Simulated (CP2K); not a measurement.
# NH (SMILES [NH]): UPBE/TZV2P-MOLOPT-PBE-GTH (core potential)

What is the vertical ionisation energy of NH at UPBE/TZV2P-MOLOPT-PBE-GTH (core potential)? 

The results are computed with CP2K 2026.2.

2 further runs of the same task are left out: 1 that didn't finish, 1 set aside as unsound or not needed.

## Step 1: The structure to begin with

The species is NH (2 atoms), meant as a triplet with charge 0. As SMILES, `[NH]`. Geometry: the measured bond length.

Bond lengths: N1–H2 1.036 Å.

## Step 2: A single-point energy at UPBE/TZV2P-MOLOPT-PBE-GTH (core potential)

Input file mol.inp:

```
&FORCE_EVAL
    METHOD Quickstep
    &DFT
        BASIS_SET_FILE_NAME BASIS_MOLOPT_UZH
        POTENTIAL_FILE_NAME POTENTIAL_UZH
        CHARGE 0
        MULTIPLICITY 3
        SPIN_POLARIZED T
        &QS
            METHOD GPW
            EPS_DEFAULT 1.0E-10
        &END QS
        &MGRID
            CUTOFF 400
            REL_CUTOFF 50
            NGRIDS 4
        &END MGRID
        &POISSON
            PERIODIC NONE
            POISSON_SOLVER WAVELET
        &END POISSON
        &SCF
            SCF_GUESS ATOMIC
            EPS_SCF 1.0E-06
            MAX_SCF 50
            &OT ON
                MINIMIZER DIIS
                PRECONDITIONER FULL_ALL
            &END OT
            &OUTER_SCF
                EPS_SCF 1.0E-06
                MAX_SCF 8
            &END OUTER_SCF
        &END SCF
        &XC
            &XC_FUNCTIONAL PBE
            &END XC_FUNCTIONAL
        &END XC
        &PRINT
            &MOMENTS
                PERIODIC F
                REFERENCE COM
                MAX_MOMENT 1
            &END MOMENTS
            &MO_CUBES
                NLUMO 3
                NHOMO -1
                WRITE_CUBE F
            &END MO_CUBES
            &HIRSHFELD OFF
            &END HIRSHFELD
        &END PRINT
    &END DFT
    &SUBSYS
        &CELL
            ABC [angstrom] 11 11 11
            PERIODIC NONE
        &END CELL
        &COORD
            N      0.000000     0.000000     0.000000
            H      0.000000     0.000000     1.036210
        &END COORD
        &TOPOLOGY
            &CENTER_COORDINATES
            &END CENTER_COORDINATES
        &END TOPOLOGY
        &KIND N
            BASIS_SET TZV2P-MOLOPT-PBE-GTH-q5
            POTENTIAL GTH-PBE-q5
        &END KIND
        &KIND H
            BASIS_SET TZV2P-MOLOPT-PBE-GTH-q1
            POTENTIAL GTH-PBE-q1
        &END KIND
    &END SUBSYS
&END FORCE_EVAL

&GLOBAL
    PROJECT_NAME mol
    RUN_TYPE ENERGY
    PRINT_LEVEL MEDIUM
&END GLOBAL
```

Launch:

```bash
$ OMP_NUM_THREADS=1 cp2k.psmp -i mol.inp -o mol.out
```

Standard output:

```text
CP2K| version string:                                       CP2K version 2026.2
[...]
 GLOBAL| Method name                                                        CP2K
[...]
 GLOBAL| Run type                                                         ENERGY
[...]
 DFT| Spin unrestricted (spin-polarized) Kohn-Sham calculation               UKS
 DFT| Multiplicity                                                             3
[...]
 DFT| Charge                                                                   0
[...]
 FUNCTIONAL| PBE:
 QS| Method:                                                                 GPW
[...]
 QS| Density cutoff [a.u.]:                                                200.0
[...]
 QS| Relative density cutoff [a.u.]:                                        25.0
[...]
                             - Atoms:                                          2
[...]
                             - Spherical basis functions:                     43
[...]
 Number of electrons:                                                          4
[...]
     1 OT DIIS     0.15E+00    3.6     0.07951167        -9.7641276354 -9.76E+00
[...]
    21 OT DIIS     0.15E+00    3.4     0.00000092       -10.4096237411 -1.60E-10
  *** SCF run converged in    21 steps ***
[...]
  Overlap energy of the core charge distribution:               0.00000004494086
  Self energy of the core charge distribution:                -26.25381449023966
  Core Hamiltonian energy:                                      7.54954143341642
  Hartree energy:                                              11.07962647375387
  Exchange-correlation energy:                                 -2.78497720298835
  Total energy:                                               -10.40962374111687
[...]
                     Mulliken Population Analysis
 #  Atom  Element  Kind  Atomic population (alpha,beta) Net charge  Spin moment
       1     N        1         3.535021     1.566209    -0.101229     1.968812
       2     H        2         0.464979     0.433791     0.101229     0.031188
 # Total charge and spin        4.000000     2.000000     0.000000     2.000000
[...]
  Dipole moment [Debye]
    X=  0.1489880E-05 Y= -0.1699243E-05 Z=  0.1494995E+01  Total=      1.4949951
[...]
 WARNING : did not converge in ot_eigensolver
 number of iterations          299  exceeded maximum
 current gradient / target gradient   1.2361707482999134E-004  /    1.0000000000000001E-005
[...]
 WARNING : did not converge in ot_eigensolver
 number of iterations          299  exceeded maximum
 current gradient / target gradient   5.6155709173693919E-004  /    1.0000000000000001E-005
[...]
 HOMO - LUMO gap [eV] :    4.680638
 ENERGY| Total FORCE_EVAL ( QS ) energy [hartree]            -10.409623741116871
[...]
```

Run time: 76 s. Hardware: 1 thread of Arm Neoverse V1, shared host; peak memory 1.2 GiB.

## Step 3: The doublet cation, same level

Input file run.inp:

```
&GLOBAL
  PROJECT run
  RUN_TYPE ENERGY
  PRINT_LEVEL MEDIUM
&END GLOBAL
&FORCE_EVAL
  METHOD QS
  &DFT
    BASIS_SET_FILE_NAME BASIS_MOLOPT_UZH
    POTENTIAL_FILE_NAME POTENTIAL_UZH
    CHARGE 1
    MULTIPLICITY 2
    UKS T
    &QS
      METHOD GPW
      EPS_DEFAULT 1.0E-10
    &END QS
    &MGRID
      CUTOFF 400
      REL_CUTOFF 50
      NGRIDS 4
    &END MGRID
    &POISSON
      PERIODIC NONE
      POISSON_SOLVER WAVELET
    &END POISSON
    &SCF
      SCF_GUESS ATOMIC
      EPS_SCF 1.0E-06
      MAX_SCF 40
      &OT
        MINIMIZER CG
        PRECONDITIONER FULL_SINGLE_INVERSE
        LINESEARCH 3PNT
      &END OT
      &OUTER_SCF
        EPS_SCF 1.0E-06
        MAX_SCF 10
      &END OUTER_SCF
    &END SCF
    &XC
      &XC_FUNCTIONAL PBE
      &END XC_FUNCTIONAL
    &END XC
    &PRINT
      &MOMENTS
        PERIODIC F
        REFERENCE COM
        MAX_MOMENT 1
      &END MOMENTS
      &MO_CUBES
        NLUMO 3
        NHOMO -1
        WRITE_CUBE F
      &END MO_CUBES
      &HIRSHFELD OFF
      &END HIRSHFELD
    &END PRINT
  &END DFT
  &SUBSYS
    &CELL
      ABC 11 11 11
      PERIODIC NONE
    &END CELL
    &COORD
      N      0.000000     0.000000     0.000000
      H      0.000000     0.000000     1.036210
    &END COORD
    &TOPOLOGY
      &CENTER_COORDINATES
      &END CENTER_COORDINATES
    &END TOPOLOGY
    &KIND N
      BASIS_SET TZV2P-MOLOPT-PBE-GTH-q5
      POTENTIAL GTH-PBE-q5
    &END KIND
    &KIND H
      BASIS_SET TZV2P-MOLOPT-PBE-GTH-q1
      POTENTIAL GTH-PBE-q1
    &END KIND
  &END SUBSYS
&END FORCE_EVAL
```

Launch:

```bash
$ OMP_NUM_THREADS=1 cp2k.psmp -i run.inp > run.out 2>&1
```

Standard output:

```text
CP2K| version string:                                       CP2K version 2026.2
[...]
 GLOBAL| Method name                                                        CP2K
[...]
 GLOBAL| Run type                                                         ENERGY
[...]
 DFT| Spin unrestricted (spin-polarized) Kohn-Sham calculation               UKS
 DFT| Multiplicity                                                             2
[...]
 DFT| Charge                                                                   1
[...]
 FUNCTIONAL| PBE:
 QS| Method:                                                                 GPW
[...]
 QS| Density cutoff [a.u.]:                                                200.0
[...]
 QS| Relative density cutoff [a.u.]:                                        25.0
[...]
                             - Atoms:                                          2
[...]
                             - Spherical basis functions:                     43
[...]
 Number of electrons:                                                          3
[...]
     1 OT CG       0.64E-01    3.7     0.15529657        -9.3057860740 -9.31E+00
[...]
    14 OT CG       0.31E+00    3.3     0.00000043        -9.9090773517 -5.42E-11
  *** SCF run converged in    14 steps ***
[...]
  Overlap energy of the core charge distribution:               0.00000004494086
  Self energy of the core charge distribution:                -26.25381449023966
  Core Hamiltonian energy:                                      7.02597919775374
  Hartree energy:                                              11.73025449384661
  Exchange-correlation energy:                                 -2.41149659803060
  Total energy:                                                -9.90907735172906
[...]
                     Mulliken Population Analysis
 #  Atom  Element  Kind  Atomic population (alpha,beta) Net charge  Spin moment
       1     N        1         2.611042     1.638583     0.750375     0.972459
       2     H        2         0.388958     0.361417     0.249625     0.027541
 # Total charge and spin        3.000000     2.000000     1.000000     1.000000
[...]
  Dipole moment [Debye]
    X= -0.2601892E-01 Y=  0.3505852E-01 Z=  0.1832201E+01  Total=      1.8327208
[...]
 HOMO - LUMO gap [eV] :    3.716409
 ENERGY| Total FORCE_EVAL ( QS ) energy [hartree]             -9.909077351729056
[...]
```

Wall time 17 min (1 thread of Arm Neoverse V1, shared host); peak memory 1.2 GiB.

## Step 4: Summary of results

At UPBE/TZV2P-MOLOPT-PBE-GTH (core potential):

```
                                          quantity         value
                          triplet NH: total energy  -10.40962 Eh
                         triplet NH: dipole moment        1.49 D
    triplet NH: HOMO energy (highest over α and β)      -7.95 eV
     triplet NH: LUMO energy (lowest over α and β)      -3.87 eV
                                  triplet NH: ⟨S²⟩         2.006
                      doublet cation: total energy   -9.90908 Eh
doublet cation: HOMO energy (highest over α and β)     -20.39 eV
 doublet cation: LUMO energy (lowest over α and β)     -18.72 eV
                              doublet cation: ⟨S²⟩         1.179
vertical ionisation energy (to the doublet cation)     13.621 eV
```

Removing an electron at fixed nuclei costs 13.62 eV (1314 kJ/mol). ⟨S²⟩ (doublet cation) is 1.18 where a pure doublet has 0.75: the reference is spin-contaminated.
